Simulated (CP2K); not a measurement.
# BH2Cl (SMILES BCl): GFN1-xTB

What is the vertical ionisation energy of BH2Cl at GFN1-xTB? 

Program for the calculation: CP2K 2026.2.

3 further runs of the same task are left out: 1 that didn't finish, 2 set aside as unsound or not needed. Runs told in other sessions of the task aren't counted.

### 1 The structure to begin with

BH2Cl: 4 atoms, total charge 0, spin state singlet. SMILES: `BCl`. The coordinates come from a PBE0-D4/def2-TZVP relaxation.

Bond lengths: B1–Cl2 1.733 Å, B1–H3 1.190 Å, B1–H4 1.190 Å. Angles: Cl2–B1–H3 118.1°, Cl2–B1–H4 118.1°, H3–B1–H4 123.7°.

### 2 A single-point energy at GFN1-xTB

job.inp reads:

```
&FORCE_EVAL
  METHOD QS
  &DFT
    &QS
      METHOD XTB
      EPS_DEFAULT 1.0E-10
      &XTB
        GFN_TYPE 1
        CHECK_ATOMIC_CHARGES F
      &END XTB
    &END QS
    &POISSON
      PERIODIC NONE
      POISSON_SOLVER ANALYTIC
    &END POISSON
    &SCF
      SCF_GUESS ATOMIC
      EPS_SCF 1.0E-06
      MAX_SCF 80
      ADDED_MOS 8
      &DIAGONALIZATION
        ALGORITHM STANDARD
      &END DIAGONALIZATION
      &MIXING
        METHOD BROYDEN_MIXING
        ALPHA 0.3
        NBUFFER 8
      &END MIXING
      &SMEAR ON
        METHOD FERMI_DIRAC
        ELECTRONIC_TEMPERATURE [K] 300
      &END SMEAR
    &END SCF
    &PRINT
      &MOMENTS
        PERIODIC F
        REFERENCE COM
        MAX_MOMENT 1
      &END MOMENTS
      &MO ON
        ENERGIES T
        OCCUPATION_NUMBERS T
        NDIGITS 6
        &EACH
          QS_SCF 0
        &END EACH
        ADD_LAST NUMERIC
      &END MO
      &HIRSHFELD OFF
      &END HIRSHFELD
    &END PRINT
  &END DFT
  &SUBSYS
    &CELL
      ABC 10.5 9.4 9.6
      PERIODIC NONE
    &END CELL
    &COORD
      B     -0.116700     0.021700    -0.075300
      Cl     1.365000    -0.395300     0.721200
      H     -1.106200    -0.559500     0.240400
      H     -0.086600     0.872800    -0.906600
    &END COORD
    &TOPOLOGY
      &CENTER_COORDINATES
      &END CENTER_COORDINATES
    &END TOPOLOGY
  &END SUBSYS
&END FORCE_EVAL

&GLOBAL
  PROJECT job
  RUN_TYPE ENERGY
  PRINT_LEVEL MEDIUM
&END GLOBAL
```

The run is started by

```console
$ OMP_NUM_THREADS=1 cp2k.psmp -i job.inp -o job.out
```

Standard output:

```text
CP2K| version string:                                       CP2K version 2026.2
[...]
 GLOBAL| Method name                                                        CP2K
[...]
 GLOBAL| Run type                                                         ENERGY
[...]
                             - Atoms:                                          4
[...]
                             - Spherical basis functions:                     17
[...]
 Number of electrons:                                                         12
[...]
     1 NoMix/Diag. 0.30E+00    0.0     0.20288557        -6.7120893121 -6.71E+00
[...]
    16 Broy./Diag. 0.30E+00    0.0     0.00000029        -6.7206644416 -1.36E-07
  *** SCF run converged in    16 steps ***
[...]
  Fermi energy:                                                -0.31734468216830
[...]
 TB_DIPOLE| Moment [Debye]         -0.63099363       0.17771442      -0.33933594
 TB_DIPOLE| Derivative [a.u.]       0.00000000       0.00000000       0.00000000
[...]
 ENERGY| Total FORCE_EVAL ( QS ) energy [hartree]             -6.720664441587556
[...]
```

Run time: 0.83 s. Hardware: 1 thread of Intel Xeon 6975P-C (Granite Rapids), shared host; peak memory 0.19 GiB.

### 3 The doublet cation, same level

calc.inp reads:

```
&GLOBAL
    PROJECT_NAME calc
    RUN_TYPE ENERGY
    PRINT_LEVEL MEDIUM
&END GLOBAL

&FORCE_EVAL
    METHOD QS
    &DFT
        CHARGE 1
        MULTIPLICITY 2
        UKS T
        &QS
            METHOD XTB
            EPS_DEFAULT 1.0E-10
            &XTB
                GFN_TYPE 1
                CHECK_ATOMIC_CHARGES F
            &END XTB
        &END QS
        &POISSON
            PERIODIC NONE
            POISSON_SOLVER ANALYTIC
        &END POISSON
        &SCF
            SCF_GUESS ATOMIC
            EPS_SCF 1.0E-06
            MAX_SCF 80
            ADDED_MOS 8
            &DIAGONALIZATION
                ALGORITHM STANDARD
            &END DIAGONALIZATION
            &MIXING
                METHOD BROYDEN_MIXING
                ALPHA 0.3
                NBUFFER 8
            &END MIXING
            &SMEAR ON
                METHOD FERMI_DIRAC
                ELECTRONIC_TEMPERATURE [K] 300
                FIXED_MAGNETIC_MOMENT 1.0
            &END SMEAR
        &END SCF
        &PRINT
            &MOMENTS
                PERIODIC F
                REFERENCE COM
                MAX_MOMENT 1
            &END MOMENTS
            &MO ON
                ENERGIES T
                OCCUPATION_NUMBERS T
                NDIGITS 6
                &EACH
                    QS_SCF 0
                &END EACH
                ADD_LAST NUMERIC
            &END MO
            &HIRSHFELD OFF
            &END HIRSHFELD
        &END PRINT
    &END DFT
    &SUBSYS
        &CELL
            ABC [angstrom] 10.5 9.4 9.6
            PERIODIC NONE
        &END CELL
        &COORD
            B     -0.116700     0.021700    -0.075300
            Cl     1.365000    -0.395300     0.721200
            H     -1.106200    -0.559500     0.240400
            H     -0.086600     0.872800    -0.906600
        &END COORD
        &TOPOLOGY
            &CENTER_COORDINATES
            &END CENTER_COORDINATES
        &END TOPOLOGY
    &END SUBSYS
&END FORCE_EVAL
```

The run is started by

```console
$ OMP_NUM_THREADS=1 cp2k.psmp -i calc.inp > calc.out 2>&1
```

Standard output:

```text
CP2K| version string:                                       CP2K version 2026.2
[...]
 GLOBAL| Method name                                                        CP2K
[...]
 GLOBAL| Run type                                                         ENERGY
[...]
                             - Atoms:                                          4
[...]
                             - Spherical basis functions:                     17
[...]
 Number of electrons:                                                          6
[...]
     1 NoMix/Diag. 0.30E+00    0.0     0.33629973        -6.1288588011 -6.13E+00
[...]
    20 Broy./Diag. 0.30E+00    0.0     0.00000024        -6.1510732849  2.00E-07
  *** SCF run converged in    20 steps ***
[...]
  Fermi energy:                                                -0.65301865063653
[...]
 TB_DIPOLE| Moment [Debye]         -2.68630120       0.75589469      -1.44391290
 TB_DIPOLE| Derivative [a.u.]       0.00000000       0.00000000       0.00000000
[...]
 ENERGY| Total FORCE_EVAL ( QS ) energy [hartree]             -6.151073284857912
[...]
```

Wall time 0.83 s (1 thread of Intel Xeon 6975P-C (Granite Rapids), shared host); peak memory 0.2 GiB.

### 4 What came out

At GFN1-xTB:

```
                                                quantity         value
                             singlet BH2Cl: total energy   -6.72066 Eh
singlet BH2Cl: dipole moment (from atomic charges alone)        0.74 D
                              singlet BH2Cl: HOMO energy     -12.10 eV
                              singlet BH2Cl: LUMO energy      -7.72 eV
                            singlet BH2Cl: HOMO–LUMO gap       4.38 eV
                        singlet BH2Cl: dispersion energy  -1.65 kJ/mol
                            doublet cation: total energy   -6.15107 Eh
      doublet cation: HOMO energy (highest over α and β)     -19.05 eV
       doublet cation: LUMO energy (lowest over α and β)     -19.05 eV
                       doublet cation: dispersion energy  -1.65 kJ/mol
      vertical ionisation energy (to the doublet cation)     15.499 eV
```

**Reading.** Removing an electron at fixed nuclei costs 15.50 eV (357 kcal/mol). No empirical shift is applied, and without it xTB methods put this difference several eV too high. The dipole (singlet BH2Cl) comes from point charges on the atoms alone, without atomic dipoles, so it is partial. HOMO and LUMO (doublet cation) coincide because both belong to a partly filled level; that is no closing of a gap.
